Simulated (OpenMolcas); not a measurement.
**BN2H5 (SMILES NBN) in OpenMolcas**

Aim: energy and gradient of BN2H5.

The results are computed with OpenMolcas 26.06.

6 further runs of the same task are left out: 1 that didn't finish, 5 set aside as unsound or not needed.

## 1. The structure to begin with

The species is BN2H5 (8 atoms), meant as a singlet with charge 0. As SMILES, `NBN`. The shape is that of a PBE0-D4/def2-TZVP optimisation.

Bond lengths: N1–B2 1.409 Å, B2–N3 1.409 Å, N1–H4 1.005 Å, N1–H5 1.002 Å, B2–H6 1.200 Å, N3–H7 1.003 Å, N3–H8 1.005 Å. Angles: N1–B2–N3 122.9°, N1–B2–H6 118.5°, N3–B2–H6 118.5°, B2–N1–H4 124.5°, B2–N1–H5 121.9°, B2–N3–H7 121.9°, B2–N3–H8 124.5°, H4–N1–H5 113.6°, H7–N3–H8 113.6°.

## 2. The input as written

Contents of coord.xyz:

```xyz
8

N     -0.971000     0.516500    -0.581100
B      0.194200     0.386600     0.200500
N      0.848200    -0.845200     0.401400
H     -1.426800    -0.244500    -1.053400
H     -1.423900     1.400900    -0.713700
H      0.649700     1.368600     0.718000
H      1.676700    -0.919800     0.960900
H      0.545000    -1.720300     0.011600
```

Contents of run.inp:

```
* BH5N2 MP2
&GATEWAY
COORD=coord.xyz
BASIS=ANO-L-VDZP
GROUP=NoSym
RF-INPUT
PCM-Model
Solvent=dmso-d6
End of RF-Input
&SEWARD
&SCF
PRORBITALS=1 1
&MBPT2
FROZEN=3
GRDT
&ALASKA
```

Started as:

```console
export MOLCAS_MEM=1860
pymolcas run.inp > run.log
```

The program printed:

```text
--- Start Module: gateway ---

                                              &GATEWAY

                       available to each process: 1.9 GB of memory, 1 thread

  Unrecognized solvent: dmso-d6
 Allowed solvents are:
 WATER
 ACETONITRILE
 METHANOL
 ETHANOL
 ISOQUINOLINE
 QUINOLINE
 CHLOROFORM
 ETHYLETHER
 METHYLENECHLORIDE
 DICHLOROETHANE
 CARBONTETRACHLORIDE
 BENZENE
 TOLUENE
 CHLOROBENZENE
 NITROMETHANE
 HEPTANE
 CYCLOHEXANE
 ANILINE
 ACETONE
 TETRAHYDROFURAN
 DIMETHYLSULFOXIDE
 ARGON
 KRYPTON
 XENON

--- Stop Module: gateway /rc=-6 ---

.########################.
.# Non-zero return code #.
.########################.

    Timing: Wall=0.05 User=0.03 System=0.01
```

Wall time 0.26 s (1 thread of Arm Neoverse V1, shared host).

## 3. Reading the log

The job broke off with an error.

The telling line is `Unrecognized solvent: dmso-d6`. Cause: the input names a solvent that the program doesn't know.
